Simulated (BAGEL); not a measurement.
**CH2S− (SMILES [CH2][S-]): FCI/STO-3G (density fitting with qzvpp-jkfit)**

What is the vertical ionisation energy of CH2S− at FCI/STO-3G (density fitting with qzvpp-jkfit)? 

The results are computed with BAGEL 1.2.2.

3 further runs of the same task are left out: 1 that didn't finish, 2 set aside as unsound or not needed.

**1. Starting point**

CH2S− has 4 atoms, charge -1, and is taken as a doublet. SMILES: `[CH2][S-]`. Geometry: relaxed at GFN2-xTB.

Bond lengths: C1–S2 1.701 Å, C1–H3 1.088 Å, C1–H4 1.088 Å. Angles: S2–C1–H3 117.7°, S2–C1–H4 117.7°, H3–C1–H4 115.3°.

**2. A single-point energy at FCI/STO-3G (density fitting with qzvpp-jkfit)**

The input, input.json:

```json
{ "bagel": [

{
  "title": "molecule",
  "basis": "sto-3g",
  "df_basis": "qzvpp-jkfit",
  "angstrom": true,
  "geometry": [
    { "atom": "C", "xyz": [       0.120820,      -0.185020,       0.041880 ] },
    { "atom": "S", "xyz": [      -0.351220,       1.263980,       0.798430 ] },
    { "atom": "H", "xyz": [      -0.636130,      -0.955650,      -0.091780 ] },
    { "atom": "H", "xyz": [       0.866540,      -0.123310,      -0.748530 ] }
  ]
},

{
  "title": "hf"
},

{
  "title": "fci",
  "nstate": 1,
  "charge": -1,
  "ncore": 6,
  "nspin": 1
}

]}
```

Command:

```
$ BAGEL_NUM_THREADS=1 BAGEL input.json > input.out
```

The log of the run:

```text
* using 1 threads per process

  ===============================================================
  ===============================================================

  *** Geometry ***

  { "atom" : "C", "xyz" : [      0.228317,     -0.349637,      0.079142 ] },
  { "atom" : "S", "xyz" : [     -0.663710,      2.388576,      1.508814 ] },
  { "atom" : "H", "xyz" : [     -1.202111,     -1.805917,     -0.173439 ] },
  { "atom" : "H", "xyz" : [      1.637523,     -0.233022,     -1.414517 ] },

  Number of auxiliary basis functions:      239

  Since a DF basis is specified, we compute 2- and 3-index integrals:
    o Being stored without compression. Storage requirement is 0.000 GB

  Number of basis functions:       16
  Number of electrons      :       24

    * METHOD: MOLECULE                             0.03

  *** RHF ***

  === Nuclear Repulsion ===
    43.0111782292

      * DIIS with orbital gradients will be used.

  === RHF iteration (sto-3g) ===
      0       -431.53793041          0.03439423           0.00
      1       -431.57666977          0.03046496           0.00
      2       -431.64440148          0.00179522           0.00
      3       -431.64498716          0.00057548           0.00
      4       -431.64508022          0.00027463           0.00
      5       -431.64509786          0.00001992           0.00
      6       -431.64509795          0.00000175           0.00
      7       -431.64509795          0.00000069           0.00
      8       -431.64509795          0.00000024           0.00
      9       -431.64509795          0.00000004           0.00
     10       -431.64509795          0.00000002           0.00
     11       -431.64509795          0.00000001           0.00
    * SCF iteration converged.

    * Permanent dipole moment:
           (   -0.032266,     0.257829,     0.252984) a.u.

    * METHOD: HF                                   0.05

  ---------------------------
        FCI calculation
  ---------------------------

  Performs exactly the same way as Knowles & Handy 1984 CPL

  o alpha-beta strings
      length:           330
  o size of the space
      determinant space:  25200
      spin-adapted space: 13860

  o single displacement lists (alpha)
      length:          3360
  o single displacement lists (beta)
      length:          6300

     guess   0:   closed 111111....           open ......1...

  === FCI iteration ===

      0  0      -431.46321284     2.58e-03      0.02
      1  0      -431.55140927     1.13e-03      0.02
      2  0      -431.56611035     3.80e-04      0.02
      3  0      -431.56751215     1.35e-04      0.02
      4  0      -431.56767038     5.62e-05      0.02
      5  0      -431.56770336     2.66e-05      0.02
      6  0      -431.56771025     1.07e-05      0.02
      7  0      -431.56771162     4.94e-06      0.02
      8  0      -431.56771187     2.13e-06      0.02
      9  0      -431.56771191     7.77e-07      0.02
     10  0      -431.56771191     2.90e-07      0.02
     11  0      -431.56771191     1.15e-07      0.02
     12  0      -431.56771191     4.04e-08      0.03
     13  0      -431.56771191     1.51e-08      0.03
     14  0      -431.56771191     5.27e-09      0.03
     15  0      -431.56771191     1.93e-09      0.03
     16  0      -431.56771191     7.21e-10      0.03
     17  0      -431.56771191     2.59e-10      0.03
     18  0      -431.56771191     1.00e-10      0.03
     19  0 *    -431.56771191     3.37e-11      0.02

     * ci vector, state   0, <S^2> = 0.7500
       222222a...     0.9603961278
       2222a22...     0.0998997414
       222ba22a..     0.0839013118
       222aa22b..    -0.0700893941
       22a222a..b     0.0654839771
       222.22a2..     0.0551719875
       22.222a..2     0.0514456145

    * METHOD: FCI                                  0.50

  ===============================================================
```

Wall time 0.76 s (1 thread of Arm Neoverse V2, shared host).

**3. Singlet neutral CH2S at the same level**

The input, job.json:

```json
{ "bagel" : [

{
  "title" : "molecule",
  "basis" : "sto-3g",
  "df_basis" : "qzvpp-jkfit",
  "angstrom" : true,
  "geometry" : [
    { "atom" : "C", "xyz" : [       0.120820,      -0.185020,       0.041880 ] },
    { "atom" : "S", "xyz" : [      -0.351220,       1.263980,       0.798430 ] },
    { "atom" : "H", "xyz" : [      -0.636130,      -0.955650,      -0.091780 ] },
    { "atom" : "H", "xyz" : [       0.866540,      -0.123310,      -0.748530 ] }
  ]
},

{
  "title" : "hf"
},

{
  "title" : "fci",
  "nstate" : 1,
  "ncore" : 6
}

]}
```

Command:

```
$ BAGEL_NUM_THREADS=1 BAGEL job.json > job.out
```

The log of the run:

```text
* using 1 threads per process

  ===============================================================
  ===============================================================

  *** Geometry ***

  { "atom" : "C", "xyz" : [      0.228317,     -0.349637,      0.079142 ] },
  { "atom" : "S", "xyz" : [     -0.663710,      2.388576,      1.508814 ] },
  { "atom" : "H", "xyz" : [     -1.202111,     -1.805917,     -0.173439 ] },
  { "atom" : "H", "xyz" : [      1.637523,     -0.233022,     -1.414517 ] },

  Number of auxiliary basis functions:      239

  Since a DF basis is specified, we compute 2- and 3-index integrals:
    o Being stored without compression. Storage requirement is 0.000 GB

  Number of basis functions:       16
  Number of electrons      :       24

    * METHOD: MOLECULE                             0.03

  *** RHF ***

  === Nuclear Repulsion ===
    43.0111782292

      * DIIS with orbital gradients will be used.

  === RHF iteration (sto-3g) ===
      0       -431.53793041          0.03439423           0.00
      1       -431.57666977          0.03046496           0.00
      2       -431.64440148          0.00179522           0.00
      3       -431.64498716          0.00057548           0.00
      4       -431.64508022          0.00027463           0.00
      5       -431.64509786          0.00001992           0.00
      6       -431.64509795          0.00000175           0.00
      7       -431.64509795          0.00000069           0.00
      8       -431.64509795          0.00000024           0.00
      9       -431.64509795          0.00000004           0.00
     10       -431.64509795          0.00000002           0.00
     11       -431.64509795          0.00000001           0.00
    * SCF iteration converged.

    * Permanent dipole moment:
           (   -0.032266,     0.257829,     0.252984) a.u.

    * METHOD: HF                                   0.06

  ---------------------------
        FCI calculation
  ---------------------------

  Performs exactly the same way as Knowles & Handy 1984 CPL

  o alpha-beta strings
      length:           420
  o size of the space
      determinant space:  44100
      spin-adapted space: 13860

  o single displacement lists (alpha)
      length:          6300
  o single displacement lists (beta)
      length:          6300

     guess   0:   closed 111111....           open ..........

  === FCI iteration ===

      0  0      -431.64509795     2.17e-03      0.04
      1  0      -431.76810394     1.02e-03      0.04
      2  0      -431.78992096     4.23e-04      0.04
      3  0      -431.79277979     1.87e-04      0.04
      4  0      -431.79342124     6.97e-05      0.04
      5  0      -431.79350264     2.67e-05      0.04
      6  0      -431.79351295     9.21e-06      0.04
      7  0      -431.79351401     3.53e-06      0.04
      8  0      -431.79351415     1.35e-06      0.04
      9  0      -431.79351417     4.84e-07      0.04
     10  0      -431.79351418     2.13e-07      0.04
     11  0      -431.79351418     6.99e-08      0.04
     12  0      -431.79351418     2.46e-08      0.04
     13  0      -431.79351418     9.12e-09      0.04
     14  0      -431.79351418     3.15e-09      0.04
     15  0      -431.79351418     1.09e-09      0.04
     16  0      -431.79351418     3.76e-10      0.04
     17  0      -431.79351418     1.42e-10      0.04
     18  0 *    -431.79351418     6.62e-11      0.04

     * ci vector, state   0, <S^2> = -0.0000
       222222....     0.9263155487
       2222.22...    -0.2873374567
       22.222...2    -0.0561858402
       222ba2ba..    -0.0549124713
       222ab2ab..    -0.0549124713
       222.22.2..    -0.0546114969

    * METHOD: FCI                                  0.85

  ===============================================================
```

Run time: 1.1 s. Hardware: 1 thread of Arm Neoverse V2, shared host.

**4. Results**

Level: FCI/STO-3G (density fitting with qzvpp-jkfit), 6 core orbitals frozen.

| quantity | value |
| --- | --- |
| doublet CH2S−: total energy | -431.56771 Eh |
| singlet neutral CH2S: total energy | -431.79351 Eh |
| vertical detachment energy (to the singlet neutral) | -6.144 eV |

What this shows: The species is unbound against losing an electron at this level, by 6.14 eV (−593 kJ/mol); missing correlation or diffuse functions can give that sign where the real anion is bound. Only the singlet of the ionised species was computed; a triplet could lie lower. In a minimal basis such a difference can be off by several eV, whatever the method.
